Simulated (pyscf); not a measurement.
PySCF, gas phase, ωB97X-D3(BJ)/def2-SVP geometries.

C₂H₅GaO₂ (SMILES [OH][Ga]1[CH2]C[O]1) → O=Ga–OH (SMILES [O]=[Ga][OH]) + H₂C=CH₂ (SMILES C=C)
Surface: singlet. Broken: C–O, C–Ga. Formed: none. Give ΔE‡ and ΔE from ωB97M-D3(BJ)/def2-TZVP, relative to the reactant's lowest minimum found.

ΔE‡ = 187.1 kJ/mol, ΔE = +177.3 kJ/mol. Zero-point energy shifts the barrier by -10.0 kJ/mol. It is a cycloreversion, with an imaginary mode of 336i cm⁻¹. On the product side the descent ends in a bound adduct (not fully relaxed), 40.5 kJ/mol under the separated species and 39.9 kJ/mol under the saddle at ωB97X-D3(BJ)/def2-TZVP. At ωB97X-D3(BJ)/def2-TZVP the barrier from the zero used here is 196.9 kJ/mol. cyclic C₂H₅GaO₂ (SMILES [OH][Ga]1[CH2]C[O]1) is a four-membered Ga–C–C–O ring with covalent Ga–C and Ga–O bonds. cyclic C₂H₅GaO₂ (SMILES [OH][Ga]1[CH2]C[O]1) lies 48.6 kJ/mol over its isomer H₂C=CH–Ga(OH)–OH (electronic energy, ωB97M-D3(BJ)/def2-TZVP). One saddle was located; it need not be the lowest between these sides. Elements up to Kr have no core potential and no relativistic terms here.
